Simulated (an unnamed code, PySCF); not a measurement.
Species: C₃H₇N, charge 0, multiplicity 1. SMILES: C1C(C1)N
Structure (B3LYP-D3(BJ)/def2-TZVP (unnamed code) minimum search):
```xyz
11

C     -0.8497    -0.8470     0.0764
C     -1.0015     0.6153    -0.2526
C      0.2265     0.1266     0.4582
N      1.4480     0.0820    -0.3035
H     -0.6250    -1.5170    -0.7419
H     -1.4652    -1.2665     0.8604
H     -1.7210     1.1983     0.3059
H     -0.8762     0.9048    -1.2868
H      0.2917     0.3716     1.5171
H      1.9213     0.9779    -0.2898
H      2.0862    -0.6120     0.0679
```

Wanted: enthalpy of formation at 298 K, in kcal/mol. Set-up: no dispersion term unless named; UHF or UKS for open shells; no spin-orbit coupling; non-relativistic. First-principles rows: single points at B3LYP-D3(BJ) geometries (unnamed code), with unscaled harmonic terms from B3LYP/6-31G* at its own minima, enthalpies of formation by atomisation with measured atoms.

| species | coefficient | E at BP86/def2-SVP (PySCF), Eh | E at wB97X-V/def2-TZVPD (unnamed code), Eh | H(298 K) - E, kcal/mol |
|---|---|---|---|---|
| NC1CC1 | +1 | -173.11351 | -173.26312 | 65.59 |
| C atom | -3 | -37.80175 | -37.84665 | - |
| H atom | -7 | -0.49913 | -0.50049 | - |
| N atom | -1 | -54.52739 | -54.58636 | - |

The atoms take no thermal term, since their enthalpies of formation at 0 K are used: the result is the sum of coefficient times E, plus the molecule's thermal term, plus number times (enthalpy of formation minus H(298) - H(0)) over the atoms. Measured values of the atoms (G2/97 table in ASE), kcal/mol:

```
atom  number  enthalpy of formation of the gas at 0 K  H(298) - H(0) of the element's standard state
----  ------  ---------------------------------------  ---------------------------------------------
C          3                                   169.98                                           0.25
H          7                                    51.63                                           1.01
N          1                                   112.53                                           1.04
```

Measured values: CRC Handbook, as tabulated in the package chemicals; they hold spin-orbit and core effects, anharmonicity and other conformers.  Value to compare with, the measured value: 18.4 kcal/mol. 1 Eh = 627.5095 kcal/mol.

Compute it at each level from the table, and compare with the measured value.


- BP86/def2-SVP: the sum of coefficient times E is -1.68696 Eh, or -1058.58 kcal/mol; the thermal terms add 65.59; the atoms' measured terms add 975.02. Result: -18.0 kcal/mol. Its error against the measured value is -36.4 kcal/mol.
- wB97X-V/def2-TZVPD: the sum of coefficient times E is -1.63338 Eh, or -1024.96 kcal/mol; the thermal terms add 65.59; the atoms' measured terms add 975.02. Result: 15.6 kcal/mol. Its error against the measured value is -2.8 kcal/mol.
